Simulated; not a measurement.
Program: an electronic-structure code. Geometries: PBE0-D4/def2-TZVP. ΔE: electronic, gas phase. CCSD(T)/CBS adds triple-zeta CCSD(T) − MP2 to the extrapolated MP2 energy (def2 sets, frozen cores). This one scheme is used for every species. Functionals use def2-TZVPP. Triplets are unrestricted, without spin–orbit coupling. One conformer a species, not always the lowest.

Consider the formal loss of a carbene: `COCCOC` → `[CH2]` (triplet) + `COCCO`.

```tsv
level	ΔE (kJ/mol)
B2PLYP	377.3
SCS-MP2/def2-QZVPP	393.3
```

**Question.** What does CCSD(T)/CBS give? (Estimate.)

**Answer.** The program gave: +382.6 kJ/mol. The listed levels differ from it by -5.3, 10.7 kJ/mol.

Largest T1 diagnostic among the species: 0.011.

The D4 term adds +10.4 kJ/mol with B3LYP and +5.9 kJ/mol with PBE0; it sums over pairs of atoms, weighted by their polarisabilities, and B3LYP, whose exchange is more repulsive, gets the larger term. In def2-TZVPP, CCSD(T) changes the Hartree–Fock value by +130.4 kJ/mol (the triples alone add +11.2 kJ/mol) and MP2 changes it by +139.0 kJ/mol.

B3LYP here is the variant with VWN-RPA as its local correlation; programs differ in this.

CCSD(T)/CBS has its own doubt, a few kJ/mol and more with outer-core shells, so smaller differences from it don't rank the levels.

Wall times of runs on species here: PBE0-D4/def2-TZVP vibrational analysis (2 runs), 1.9 s to 2.2 min each. They ran on 2 threads of AMD EPYC 7R13, plus one NVIDIA H100 GPU for one of the runs. Shared hosts and GPUs; development build.
